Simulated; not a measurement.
## How the elastic constant C44 of zinc-blende AlP moves with the method

No measured value is used here.

| level (code) | value (GPa) | cell (Å³/atom) |
|---|---|---|
| LDA | 61.5 | 20.05 |
| PBE | 60.5 | 20.88 |
| PBEsol | 59.5 | 20.46 |
| PBE0 | 66.1 | 20.49 |
| Hartree–Fock | 79.9 | 21.23 |

Each level is taken at its own relaxed cell. K meshes differ between the levels. The program's density-functional and Hartree–Fock values are scalar-relativistic unless marked +SOC, with PAW data made under PBE.

The program is a quantum-chemistry and plane-wave code.
